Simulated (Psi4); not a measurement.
# B2PLYP/def2-SVP (density fitting, density fitting for correlation, sweep point 1) run of C2H3P (SMILES C1=CP1)

What is the vertical singlet–triplet gap of C2H3P at B2PLYP/def2-SVP (density fitting, density fitting for correlation, sweep point 1)? 

The results are computed with Psi4 1.11.

### 1 The molecule

C2H3P has 6 atoms, charge 0, and is taken as a singlet. As SMILES, `C1=CP1`. Geometry: relaxed at GFN2-xTB.

Bond lengths: C1–C2 1.305 Å, C1–P3 1.840 Å, C2–P3 1.840 Å, C1–H4 1.067 Å, C2–H5 1.067 Å, P3–H6 1.423 Å. Angles: C1–C2–P3 69.2°, C2–C1–P3 69.2°, C1–P3–C2 41.5°, C1–C2–H5 145.9°, P3–C2–H5 144.8°, C2–C1–H4 145.7°, P3–C1–H4 145.0°, C1–P3–H6 97.8°, C2–P3–H6 97.8°.

### 2 The energy at B2PLYP/def2-SVP (density fitting, density fitting for correlation, sweep point 1)

input.inp

```
memory 1600 mb

molecule {
  C     -0.603620    -0.486470    -0.205780
  C      0.359900     0.263320    -0.666110
  P      0.787230    -0.401010     0.995240
  H     -1.559280    -0.915650    -0.406320
  H      0.708250     0.847980    -1.487300
  H      0.307520     0.691820     1.770270
  symmetry c1
}

set puream true
set scf_type df
set dft_radial_points 99
set dft_spherical_points 590
set num_frozen_docc 7

E = energy("b2plyp/def2-SVP")
```

Run with:

```sh
$ psi4 -i input.inp -o input.out -n 1
```

input.out:

```text
[...]
  Running in c1 symmetry.
[...]
  Nuclear repulsion =   89.480762146883166
[...]
  Multiplicity = 1
[...]
  Nalpha       = 15
  Nbeta        = 15
[...]
    Number of basis functions: 61
[...]
   @DF-RKS iter   1:  -418.66673367959953   -2.43535e-01   6.60741e-03 DIIS/ADIIS
[...]
   @DF-RKS iter   7:  -418.76230033911486   -5.59627e-08   8.81517e-07 DIIS
[...]
    Orbital Energies [Eh]
    ---------------------
    Doubly Occupied:
       1A    -78.255613     2A    -10.655259     3A    -10.653801
       4A     -6.941910     5A     -4.997220     6A     -4.994822
       7A     -4.993272     8A     -0.947734     9A     -0.660689
      10A     -0.653820    11A     -0.564321    12A     -0.442896
      13A     -0.376361    14A     -0.332644    15A     -0.282445
[...]
  @DF-RKS Final Energy:  -418.76230033911486
   => Energetics <=
    Nuclear Repulsion Energy =             89.4807621468831655
    One-Electron Energy =                -752.9652567133377943
    Two-Electron Energy =                 261.5058059976239520
    DFT Exchange-Correlation Energy =     -16.7836117702841889
    Empirical Dispersion Energy =           0.0000000000000000
    VV10 Nonlocal Energy =                  0.0000000000000000
    Total Energy =                       -418.7623003391148586
[...]
 Multipole Moments:
 ------------------------------------------------------------------------------------
     Multipole            Electronic (a.u.)      Nuclear  (a.u.)        Total (a.u.)
 ------------------------------------------------------------------------------------
 L = 1.  Multiply by 2.5417464519 to convert [e a0] to [Debye]
 Dipole X            :          1.5863662           -1.9161196           -0.3297534
 Dipole Y            :         -1.2121962            1.4261929            0.2139967
 Dipole Z            :          1.3477130           -1.6916990           -0.3439859
 Magnitude           :                                                    0.5223583
[...]
```

It took 5.7 s on 1 thread of Intel Xeon Platinum 8488C (Sapphire Rapids), shared host; peak memory 0.77 GiB.

### 3 The triplet

calc.dat

```
memory 1.6 GB

molecule mol {
  0 3
  C     -0.603620    -0.486470    -0.205780
  C      0.359900     0.263320    -0.666110
  P      0.787230    -0.401010     0.995240
  H     -1.559280    -0.915650    -0.406320
  H      0.708250     0.847980    -1.487300
  H      0.307520     0.691820     1.770270
  symmetry c1
}

set {
  basis                def2-SVP
  reference            uks
  puream               true
  scf_type             df
  dft_radial_points    99
  dft_spherical_points 590
  num_frozen_docc      7
  maxiter              150
}

energy_value, wavefunction = energy("b2plyp", return_wfn=True)
print_variables()
```

Run with:

```sh
$ psi4 -n 1 calc.dat calc.out
```

calc.out:

```text
[...]
  Running in c1 symmetry.
[...]
  Nuclear repulsion =   89.480762146883166
[...]
  Multiplicity = 3
[...]
  Nalpha       = 16
  Nbeta        = 14
[...]
    Number of basis functions: 61
[...]
   @DF-UKS iter   1:  -418.31244416453825    1.10754e-01   1.10558e-02 DIIS/ADIIS
[...]
   @DF-UKS iter  13:  -418.62214815918867   -9.13541e-08   7.84549e-07 DIIS
[...]
   @S^2 Observed:                2.021688992E+00
[...]
    Orbital Energies [Eh]
    ---------------------
    Alpha Occupied:
       1A    -78.270922     2A    -10.641400     3A    -10.640120
       4A     -6.958209     5A     -5.013266     6A     -5.011409
       7A     -5.009760     8A     -0.972142     9A     -0.675669
      10A     -0.658903    11A     -0.566536    12A     -0.486461
      13A     -0.409598    14A     -0.334100    15A     -0.330406
      16A     -0.167198
    Alpha Virtual:
      17A      0.058344    18A      0.098756    19A      0.143221
      20A      0.162774    21A      0.175188    22A      0.324809
      23A      0.348329    24A      0.408561    25A      0.452777
[...]
  @DF-UKS Final Energy:  -418.62214815918867
   => Energetics <=
    Nuclear Repulsion Energy =             89.4807621468831655
    One-Electron Energy =                -752.7029757895909370
    Two-Electron Energy =                 261.3970885529836892
    DFT Exchange-Correlation Energy =     -16.7970230694646219
    Empirical Dispersion Energy =           0.0000000000000000
    VV10 Nonlocal Energy =                  0.0000000000000000
    Total Energy =                       -418.6221481591886686
[...]
 Multipole Moments:
 ------------------------------------------------------------------------------------
     Multipole            Electronic (a.u.)      Nuclear  (a.u.)        Total (a.u.)
 ------------------------------------------------------------------------------------
 L = 1.  Multiply by 2.5417464519 to convert [e a0] to [Debye]
 Dipole X            :          1.8054095           -1.9161196           -0.1107100
 Dipole Y            :         -1.2317479            1.4261929            0.1944449
 Dipole Z            :          1.7742684           -1.6916990            0.0825694
 Magnitude           :                                                    0.2385021
[...]
```

Wall time 12 s (1 thread of Intel Xeon Platinum 8488C (Sapphire Rapids), shared host); peak memory 0.76 GiB.

### 4 Outcome

Level: B2PLYP/def2-SVP (density fitting, density fitting for correlation, sweep point 1), 7 core orbitals frozen.

```
                                                         quantity          value
                                            singlet: total energy  -418.88996 Eh
                       singlet: HOMO energy (SCF part's orbitals)       -7.69 eV
                       singlet: LUMO energy (SCF part's orbitals)        1.38 eV
                     singlet: HOMO–LUMO gap (SCF part's orbitals)        9.07 eV
                                            triplet: total energy  -418.73763 Eh
triplet: HOMO energy (SCF part's orbitals) (highest over α and β)       -4.55 eV
 triplet: LUMO energy (SCF part's orbitals) (lowest over α and β)       -2.52 eV
                                                    triplet: ⟨S²⟩          2.022
                 vertical energy of the triplet above the singlet       4.145 eV
```

What this shows: At this shape the triplet lies 4.15 eV (96 kcal/mol) above the singlet.
